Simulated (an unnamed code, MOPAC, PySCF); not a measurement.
Noncovalent pair: HF (SMILES F) (first 2 atoms) with HF (SMILES F); geometry from B3LYP-D3(BJ)/def2-TZVP, rigid monomers moved along the line of their centres of mass till H2···F3 is 2.53 Å.
(charge 0, multiplicity 1):
```xyz
4

F     -0.0844     0.7166    -0.1492
H     -0.0478     0.5509     0.7670
F      0.4826    -0.2827     3.0922
H      1.1575    -0.9195     3.0895
```

Counterpoise-corrected where a basis set is named; no monomer relaxation. Rows marked so take none.

Correlated levels freeze the cores. CBS: X⁻³ extrapolation of the correlation energy, Hartree–Fock from the larger set. Rows in 3-21G, 6-31G* carry no dispersion term and start afresh at each structure (6-31G* with six Cartesian d functions). The state that PM6 reach isn't checked.

Programs: the unnamed code with Gaussian orbitals; MOPAC for PM6 (differences of heats of formation); PySCF for 3-21G rows, 6-31G* rows, the dispersion terms. Each number belongs to the level named beside it.

| level | interaction energy (kcal/mol) |
|---|---|
| PM6 | -0.25 |
| HF/aug-cc-pVDZ | -2.60 |
| HF/aug-cc-pVQZ | -2.56 |
| BP86/6-31G* (no counterpoise) | -4.04 |
| B3LYP/3-21G (no counterpoise) | … |
| PBE0-D3(BJ)/def2-TZVPPD | … |
| wB97X-V/def2-TZVPPD | -2.72 |
| MP2/aug-cc-pVQZ | -2.64 |
| CCSD(T)/CBS(aug-cc-pVTZ, aug-cc-pVQZ) | -2.69 |

Problem. Fill in the missing entries.

Solution. 
- B3LYP/3-21G (no counterpoise), interaction energy (kcal/mol): -5.43
- PBE0-D3(BJ)/def2-TZVPPD, interaction energy (kcal/mol): -2.78
